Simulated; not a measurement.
# H2O (triplet): trial inputs and their diagnosis at distance H1–H2 along a hydrogen transfer = 0.745 Å

1 input is run for H2O (triplet) as typed; the log has to tell whether the result can be used and what must change.

Method: the settings change from run to run; program: unnamed code, Gaussian basis.

5 further runs of the same task are left out: 4 that didn't finish, 1 set aside as unsound or not needed.

## (1) The system

The geometry derives from fragments relaxed apart (PBE0/def2-TZVP) and kept rigid, so it is no stationary point. A hydrogen atom is moved between rigid fragments.

3 atoms, charge 0, spin multiplicity 3.

Atoms are counted from 1 here; the program's logs count them from 0.

Bond lengths: H1–H2 0.745 Å, H2–O3 1.221 Å. Angles: H1–H2–O3 180.0°.

## (2) Input 1

Contents of in.yaml:

```yaml
crystal:
  periodic: [false, false, false]
  atoms:
    - {symbol: H, position_ang: [0.000000, 0.000000, -0.903667]}
    - {symbol: H, position_ang: [0.000000, 0.000000, -0.158667]}
    - {symbol: O, position_ang: [0.000000, 0.000000, 1.062333]}
basis:
  gaussian: {orbitals: cc-pVTZ}
magnetization: {spin_polarized: false, initial_magnetization: 2}
correlation: {method: ccsd(t), electrons: outside_noble_gas}
scf: {lower_state_search: off}
```

The run is started by

```console
dft run in.yaml --threads 1 --pin off --events-out ev --progress --plain --max-ram 2393MiB
```

The program printed:

```text
Error: YAML parse error: error: line 10 column 23: unknown variant `ccsd(t)`, expected one of mp2, rpa, ccsd, ccsd_t, bccd, bccd_t, ccsdt, ccsdt_q, ccsdt_q_b, ccsdtq, fci, sc_nevpt2, fic_nevpt4_sd, fic_mrcisd_q, fic_mrcisd_q_relaxed
  --> <input>:10:23
   |
 8 |   gaussian: {orbitals: cc-pVTZ}
 9 | magnetization: {spin_polarized: false, initial_magnetization: 2}
10 | correlation: {method: ccsd(t), electrons: outside_noble_gas}
   |                       ^ unknown variant `ccsd(t)`, expected one of mp2, rpa, ccsd, ccsd_t, bccd, bccd_t, ccsdt, ccsdt_q, ccsdt_q_b, ccsdtq, fci, sc_nevpt2, fic_nevpt4_sd, fic_mrcisd_q, fic_mrcisd_q_relaxed
11 | scf: {lower_state_search: off}
   |
```

Run time: 0.03 s. Hardware: 1 thread of Arm Neoverse V1, shared host.

Diagnosis: The run was refused. The method's name isn't one that the program knows. To mend it, name one from the list in the message.

## (3) How the runs ended

```csv
input,level,ended,cause,time
1,'ccsd(t)'/cc-pVTZ,refused,the method's name isn't one that the program knows,0.03 s
```

1 refused.
